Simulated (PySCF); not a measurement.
**UCISD/STO-6G run of [B2H4]− (SMILES B[BH2-])**

What is the energy change on altering one bond length of [B2H4]− at UCISD/STO-6G? Input form: a Python script.

Program for the calculation: PySCF 2.14.0.

8 further runs of the same task are left out: 8 set aside as unsound or not needed.

**1. The molecule**

[B2H4]− has 6 atoms, charge -1, and is taken as a doublet. As SMILES, `B[BH2-]`. The coordinates come from a GFN2-xTB relaxation.

Bond lengths: B1–B2 1.583 Å, B1–H3 1.228 Å, B1–H4 1.229 Å, B2–H5 1.229 Å, B2–H6 1.228 Å. Angles: B1–B2–H5 124.8°, B1–B2–H6 125.3°, B2–B1–H3 125.2°, B2–B1–H4 125.2°, H5–B2–H6 109.9°, H3–B1–H4 109.6°.

**2. A single-point energy at UCISD/STO-6G**

The input, run.py:

```python
from pyscf import gto, ci

molecule = gto.Mole()
molecule.atom = '''
B     -0.324183    -1.457735    -0.047810
B      0.319968     1.462081     0.051646
H     -1.096873    -2.719032     1.740457
H     -0.132111    -2.806980    -1.928806
H      1.087915     2.712645    -1.748734
H      0.145301     2.809021     1.933247
'''
molecule.verbose = 3
molecule.spin = 1
molecule.max_memory = 1860
molecule.basis = 'sto-6g'
molecule.unit = 'bohr'
molecule.charge = -1
molecule.build()

mf = molecule.UHF()
mf.conv_tol = 1e-10
mf.kernel()
if not mf.converged:
    mf = mf.newton().run(mf.mo_coeff, mf.mo_occ)

cisd = ci.CISD(mf, frozen=2)
cisd.kernel()
e_final = cisd.e_tot
print('E(%s) = %.9f' % ('CISD', e_final))
```

Started as:

```bash
$ OMP_NUM_THREADS=1 python run.py
```

Standard output:

```text
converged SCF energy = -51.375234554655  <S^2> = 0.75422507  2S+1 = 2.0042206
E(UCISD) = -51.47433687059934  E_corr = -0.0991023159443781
E(CISD) = -51.474336871
```

It took 1 s on 1 thread of Intel Xeon Platinum 8259CL at 2.50GHz (Skylake/Cascade Lake), shared host; peak memory 0.12 GiB.

**3. The distorted shape**

The input, run.py:

```python
from pyscf import gto, scf, ci

system = gto.M(
    atom='''
B     -0.191876    -0.628614     0.173759
B      0.148994     0.916486     0.226389
H     -0.600766    -1.296064     1.120069
H     -0.069910    -1.485390    -1.020680
H      0.555374     1.578256    -0.726331
H      0.056564     1.629256     1.222089
''',
    basis='sto-6g',
    spin=1,
    max_memory=1860,
    verbose=4,
    charge=-1,
)

mf = scf.UHF(system)
mf.conv_tol = 1e-10
mf.kernel()
if not mf.converged:
    mf = mf.newton().run(mf.mo_coeff, mf.mo_occ)

cisd = ci.CISD(mf, frozen=2)
cisd.kernel()
energy = cisd.e_tot
print('E(%s) = %.9f' % ('CISD', energy))
```

Started as:

```bash
$ OMP_NUM_THREADS=1 python run.py
```

Standard output:

```text
PySCF version 2.14.0

[INPUT] num. atoms = 6
[INPUT] num. electrons = 15
[INPUT] charge = -1
[INPUT] spin (= nelec alpha-beta = 2S) = 1
[INPUT] symmetry False subgroup None
[INPUT] Mole.unit = angstrom
[INPUT] Symbol           X                Y                Z      unit          X                Y                Z       unit  Magmom
[INPUT]  1 B     -0.191876000000  -0.628614000000   0.173759000000 AA   -0.362593089877  -1.187908298067   0.328356921678 Bohr   0.0
[INPUT]  2 B      0.148994000000   0.916486000000   0.226389000000 AA    0.281557854203   1.731907536998   0.427813207614 Bohr   0.0
[INPUT]  3 H     -0.600766000000  -1.296064000000   1.120069000000 AA   -1.135283204950  -2.449205999908   2.116623650615 Bohr   0.0
[INPUT]  4 H     -0.069910000000  -1.485390000000  -1.020680000000 AA   -0.132110753368  -2.806980288168  -1.928805660821 Bohr   0.0
[INPUT]  5 H      0.555374000000   1.578256000000  -0.726331000000 AA    1.049504756704   2.982471594452  -1.372566665781 Bohr   0.0
[INPUT]  6 H      0.056564000000   1.629256000000   1.222089000000 AA    0.106890468510   3.078847626804   2.309413509844 Bohr   0.0

nuclear repulsion = 21.8928050288407
number of shells = 10
number of NR pGTOs = 84
number of NR cGTOs = 14
basis = sto-6g
ecp = {}

[... 73 lines left out ...]
converged SCF energy = -51.3403463901984  <S^2> = 0.75649818  2S+1 = 2.0064877
[... 1 line left out ...]
******** <class 'pyscf.ci.ucisd.UCISD'> ********
CISD nocc = (np.int64(6), np.int64(5)), nmo = (12, 12)
frozen orbitals 2
max_cycle = 50
direct = 0
conv_tol = 1e-09
max_cycle = 50
max_space = 12
lindep = 0
nroots = 1
Init t2, MP2 energy = -0.0792145312998203
UCISD converged
E(UCISD) = -51.44676485024464  E_corr = -0.1064184600462018
E(CISD) = -51.446764850
```

It took 0.92 s on 1 thread of Intel Xeon Platinum 8259CL at 2.50GHz (Skylake/Cascade Lake), shared host; peak memory 0.1 GiB.

**4. What came out**

Level: UCISD/STO-6G, 2 core orbitals frozen.

| quantity | value |
| --- | --- |
| first shape: total energy | -51.47434 Eh |
| first shape: HOMO energy (Hartree–Fock orbitals) (highest over α and β) | 2.10 eV |
| first shape: LUMO energy (Hartree–Fock orbitals) (lowest over α and β) | 14.18 eV |
| first shape: correlation energy (2 core orbitals frozen) | -99.1 mEh |
| first shape: ⟨S²⟩ of the reference determinant | 0.754 |
| distorted shape: total energy | -51.44676 Eh |
| distorted shape: HOMO energy (Hartree–Fock orbitals) (highest over α and β) | 1.86 eV |
| distorted shape: LUMO energy (Hartree–Fock orbitals) (lowest over α and β) | 13.95 eV |
| distorted shape: correlation energy (2 core orbitals frozen) | -106.4 mEh |
| distorted shape: ⟨S²⟩ of the reference determinant | 0.756 |
| energy change with the B1–H4 bond stretched from 1.229 to 1.475 Å | 0.750 eV |

What this shows: With the B1–H4 bond stretched from 1.229 to 1.475 Å the energy rises by 0.75 eV (17.3 kcal/mol). The first shape isn't relaxed at this level, so the change isn't measured from a minimum. The minimal basis adds a large error of its own. The HOMO (first shape) lies at positive energy, 2.10 eV: the electron is unbound at this level or held by a compact basis; values depend on the basis. Mulliken charges (distorted shape) of the mean-field density run from -0.26 on H4 to -0.05 on B1; they depend strongly on the basis. The HOMO (distorted shape) lies at positive energy, 1.86 eV: the electron is unbound at this level or held by a compact basis; values depend on the basis.
